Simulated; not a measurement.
The input, for the program:

```yaml
crystal:
  periodic: [false, false, false]
  atoms:
    - {symbol: Zr, position_ang: [0.000000, 0.000000, 0.000000]}
    - {symbol: H, position_ang: [0.000000, 0.000000, -1.678056]}
    - {symbol: H, position_ang: [0.000000, 0.000000, 1.678056]}
basis:
  gaussian: {orbitals: def2-SVP, fitting: {mean_field: def2-universal-jkfit}}
magnetization: {spin_polarized: false}
correlation: {method: bccd, electrons: outside_noble_gas}
accuracy: high
scf: {lower_state_search: off}
output: {forces: true}
```

```sh
$ dft run in.yaml --threads 1 --pin off --events-out ev --progress --plain --max-ram 2393MiB
```

Log:

```
these checks for a lower state are left out or cut short: starts, cluster_reference, orbital_swaps, neighbouring_geometries, increment
291 factors; integrals over basis functions are off by at most 2.3e-1 eV
mean field evaluation 1: about -1291.3998 eV, gradient 1.6e1 eV
mean field evaluation 2: about -1292.4215 eV, gradient 4.3e0 eV
mean field evaluation 4: about -1292.4829 eV, gradient 2.8e-1 eV
mean field -1292.48382635 eV, -47.4979045412 hartree, gradient 2.7e-8 eV, S^2 0.000000; 0 other end points of the search recorded, 0 dependent functions left out; unrestricted orbitals would lower it
4 core orbitals not correlated: weight in the atoms' cores, before any rotation towards them, 0.998 or more for the frozen orbitals, at most 0.001 for the correlated occupied ones
reference -1292.48382635 eV, -47.4979045412 hartree; 3, 3 occupied and 34, 34 virtual orbitals, 291 factors
second order -2.09577831 eV of doubles, -0.00000000 eV of singles
cycle   1  -2.53508452 eV  change   -4.4e-1 eV  update   6.9e-2
cycle   2  -2.74477187 eV  change   -2.1e-1 eV  update   3.9e-2
cycle   3  -2.78642705 eV  change   -4.2e-2 eV  update   2.6e-2
cycle   4  -2.82762475 eV  change   -4.1e-2 eV  update   1.8e-2
cycle   5  -2.85412995 eV  change   -2.7e-2 eV  update   9.3e-3
cycle   6  -2.86248271 eV  change   -8.4e-3 eV  update   4.2e-3
cycle   7  -2.86591506 eV  change   -3.4e-3 eV  update   2.2e-3
cycle   8  -2.86478002 eV  change    1.1e-3 eV  update   9.5e-4
cycle   9  -2.86475200 eV  change    2.8e-5 eV  update   4.5e-4
cycle  10  -2.86510984 eV  change   -3.6e-4 eV  update   2.0e-4
cycle  11  -2.86505876 eV  change    5.1e-5 eV  update   6.6e-5
cycle  12  -2.86505593 eV  change    2.8e-6 eV  update   1.6e-5
cycle  13  -2.86505018 eV  change    5.7e-6 eV  update   3.8e-6
cycle  14  -2.86505391 eV  change   -3.7e-6 eV  update   1.3e-6
cycle  15  -2.86505371 eV  change    2.0e-7 eV  update   3.6e-7
cycle  16  -2.86505345 eV  change    2.6e-7 eV  update   1.4e-7
cycle  17  -2.86505334 eV  change    1.1e-7 eV  update   5.7e-8
cycle  18  -2.86505336 eV  change   -1.8e-8 eV  update   3.0e-8
cycle  19  -2.86505330 eV  change    5.9e-8 eV  update   4.0e-8
cycle  20  -2.86505324 eV  change    6.1e-8 eV  update   2.4e-8
cycle  21  -2.86505321 eV  change    2.7e-8 eV  update   8.9e-9
cycle  22  -2.86505320 eV  change    9.5e-9 eV  update   3.7e-9
cycle  23  -2.86505320 eV  change    2.3e-9 eV  update   2.0e-9
cycle  24  -2.86505320 eV  change  -5.0e-10 eV  update  8.7e-10
cycle  25  -2.86505320 eV  change  -2.4e-11 eV  update  3.3e-10
the calculation of the forces begins
mean field evaluation 8: about -1292.4838 eV, gradient 2.7e-8 eV
Total energy: -1295.34887954 eV, -47.6031933043 hartree
Atom 0 at     0.000000     0.000000     0.000000 Å, force     0.000000     0.000000    -0.000000 eV/Å
Atom 1 at     0.000000     0.000000    -1.678056 Å, force    -0.000000    -0.000000    -4.317248 eV/Å
Atom 2 at     0.000000     0.000000     1.678056 Å, force    -0.000000    -0.000000     4.317248 eV/Å
Dipole moment:    -0.000000     0.000000     0.000000 e Å
Checks for a lower state left out: starts, cluster_reference, orbital_swaps, neighbouring_geometries, increment
```

Forces (eV/Å):
```
Zr   0.000  0.000  0.000
H    0.000  0.000 -4.317
H    0.000  0.000  4.317
```

Ran on 1 thread of Arm Neoverse V2, shared host: 0.75 s wall, 0.14 GiB peak host memory.
